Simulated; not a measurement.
Geometry (Å), basis def2-TZVPD:
```xyz
11

C      0.20259     0.09912     1.44002
C     -0.00344     0.12721     0.06465
H      0.33611     1.01027     2.01484
H      0.26268    -0.84089     1.97627
C     -0.11172     1.22219    -0.78633
H     -0.00791     2.23945    -0.42187
H     -0.27739     1.08881    -1.84913
C     -0.08717    -1.23677    -0.61157
H     -0.49910    -1.98965     0.06786
H     -0.72090    -1.19715    -1.50319
H      0.90496    -1.58134    -0.92546
```

Output of a run of the program:

```
WARN dft: RAYON_NUM_THREADS=4 ignored (pool sized by the plan → 4); use --threads N
Functional definition: r2SCANh
integrals: 0.10 GiB planned
1053 factors; their error is unknown
mean field: 1.13 GiB planned
mean field evaluation 1: about -4252.5197 eV, gradient 5.3e1 eV
mean field evaluation 2: about -4228.3369 eV, gradient 8.6e1 eV
mean field evaluation 4: about -4259.3479 eV, gradient 7.8e0 eV
mean field evaluation 8: about -4259.5575 eV, gradient 3.2e-2 eV
mean field evaluation 16: about -4259.5282 eV, gradient 4.1e-5 eV
mean field -4259.52819171 eV, -156.5347738333 hartree, gradient 3.3e-5 eV, S^2 0.000000; 0 other end points of the search recorded, 0 dependent functions left out
the calculation of the forces begins
reference -4259.52820499 eV, -156.5347743214 hartree; 16, 16 occupied and 195, 195 virtual orbitals, 1053 factors
Total energy: -4259.52820499 eV, -156.5347743214 hartree
Atom 0 at     0.202592     0.099121     1.440025 Å, force     0.006170     0.015134    -0.068058 eV/Å
Atom 1 at    -0.003437     0.127207     0.064654 Å, force    -0.018960    -0.081729    -0.038551 eV/Å
Atom 2 at     0.336108     1.010270     2.014837 Å, force    -0.005889     0.007495    -0.012554 eV/Å
Atom 3 at     0.262678    -0.840892     1.976274 Å, force    -0.000715    -0.012514    -0.015364 eV/Å
Atom 4 at    -0.111724     1.222191    -0.786325 Å, force     0.022748    -0.044099     0.049364 eV/Å
Atom 5 at    -0.007906     2.239452    -0.421868 Å, force    -0.002086    -0.006095     0.014386 eV/Å
Atom 6 at    -0.277394     1.088814    -1.849134 Å, force     0.001312    -0.019759    -0.001001 eV/Å
Atom 7 at    -0.087172    -1.236770    -0.611575 Å, force    -0.026092     0.084945     0.046533 eV/Å
Atom 8 at    -0.499098    -1.989653     0.067863 Å, force     0.018394     0.020354    -0.006355 eV/Å
Atom 9 at    -0.720899    -1.197146    -1.503186 Å, force     0.021501     0.009250     0.015656 eV/Å
Atom 10 at     0.904957    -1.581339    -0.925459 Å, force    -0.016384     0.027019     0.015943 eV/Å
Dipole moment:    -0.017481    -0.478168    -0.238741 e Å
```

Problem. Write an input that produces this run.

Solution. This is not unique; one that fits is 
Input:
```yaml
crystal:
  periodic: [false, false, false]
  atoms:
    - {symbol: C, position_ang: [0.20259228, 0.09912095, 1.44002477]}
    - {symbol: C, position_ang: [-0.00343710, 0.12720683, 0.06465403]}
    - {symbol: H, position_ang: [0.33610835, 1.01027003, 2.01483663]}
    - {symbol: H, position_ang: [0.26267791, -0.84089184, 1.97627442]}
    - {symbol: C, position_ang: [-0.11172426, 1.22219079, -0.78632518]}
    - {symbol: H, position_ang: [-0.00790611, 2.23945213, -0.42186803]}
    - {symbol: H, position_ang: [-0.27739402, 1.08881405, -1.84913382]}
    - {symbol: C, position_ang: [-0.08717194, -1.23676983, -0.61157471]}
    - {symbol: H, position_ang: [-0.49909775, -1.98965260, 0.06786304]}
    - {symbol: H, position_ang: [-0.72089881, -1.19714553, -1.50318625]}
    - {symbol: H, position_ang: [0.90495651, -1.58133872, -0.92545946]}
basis:
  gaussian:
    orbitals: def2-TZVPD
hamiltonian:
  xc: {name: r2SCANh}
total_charge: -1
output: {forces: true}
```
